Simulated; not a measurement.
Fe$_{2}$O$_{3}$ (corundum, space group No. 167) in a low-spin ferromagnetic state at seven volumes, DFT-PBEsol with PAW potentials, shape and atoms relaxed at each. One row is withheld.

```tsv
V (Å³/atom)	P (GPa)
7.645	33.86
7.897	20.64
8.149	9.46
8.401	0.00
8.653	-7.99
8.905	-14.72
9.157	?
```

Fit the shown pressures and predict the withheld one.

P = (3/2)B₀(x^(7/2) − x^(5/2))[1 + (3/4)(B′ − 4)(x − 1)] with x = (V₀/V)^(2/3). Least squares on the six rows gives V₀ = 8.401 Å³/atom, B₀ = 289 GPa, B′ = 4.58. At V = 9.157, x = 0.9442 and P = -20.45 GPa. The run itself gave -20.35 GPa.

Space group R-3c (corundum). The cell was relaxed with PBEsol under the symmetry of its start. Spin order of the final state: ferromagnetic, chosen from 5 collinear starts compared on coarse meshes (ties went to the first, and starts can fall back to one state), not a proven ground state. The iron moments are about 0.93 μB, a low-spin state. Real hematite is a high-spin antiferromagnet at ambient pressure, so this curve isn't that of the real mineral. The volume lies 16 % below the measured one (room temperature; 300 K; as given in Stixrude, Lithgow-Bertelloni (2024), HeFESTo parameters 010123, as shipped in burnman 2.1.0). No Hubbard U is applied.

Potentials: the later of the program's two PAW sets.
